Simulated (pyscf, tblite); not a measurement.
Routes from HO–SiH•–OH

Candidate steps break at most two bonds and form at most two. Each was searched with GFN2-xTB (tblite) first. Structures and frequencies: ωB97X-D3(BJ)/def2-SVP in PySCF. MP2 and CC: frozen core, UHF for open shells. ΔMP2 is the change of the MP2 total energy from the triple- to the quadruple-zeta basis. Energies: CCSD(T)/def2-TZVPP + ΔMP2(QZVPP), kJ/mol, from the reactant's lowest minimum found, doublet surface; ΔG‡ with ideal gas, 1 atm, RRHO with modes under 100 cm⁻¹ raised to 100, one conformer, R ln 2 for chiral ones without a mode under 150 cm⁻¹.

```tsv
products	type	ΔE‡	ΔE	ΔG‡ 298 K	ΔG‡ 900 K	ν‡ (cm⁻¹)
•O–SiH₂–OH	hydrogen shift	174.6	+108.4	163.9	173.4	1625i
[O=SiH]• + H₂O	elimination	207.7	+245.1	–	–	1042i
```

A dash marks a saddle under its separated products, whose escape then sets the rate. Row 2: On the product side the descent ends in an adduct with a O–Si contact, 71.9 kJ/mol under the separated species and 16.3 kJ/mol under the saddle at ωB97X-D3(BJ)/def2-TZVP. 

Candidates for which no direct saddle was found, with how the search ended (this doesn't prove that none exists):
- •O–SiH=O + H₂: saddle found joins the same species on both sides
- O=SiH–OH + H: search ended on a saddle between other species
- O=Si•–OH + H₂: search ended on a saddle between other species
- HO–Si:–OH + H: no maximum along the driven path

Apart from the Si–H fission to HO–Si:–OH + H, plain bond fissions are not listed, nor are candidates not yet searched, and one of them may be faster. Each barrier is that of the saddle found; lower ones may exist. The CCSD(T) − MP2 part came from the unnamed code, without density fitting, on the same reference.
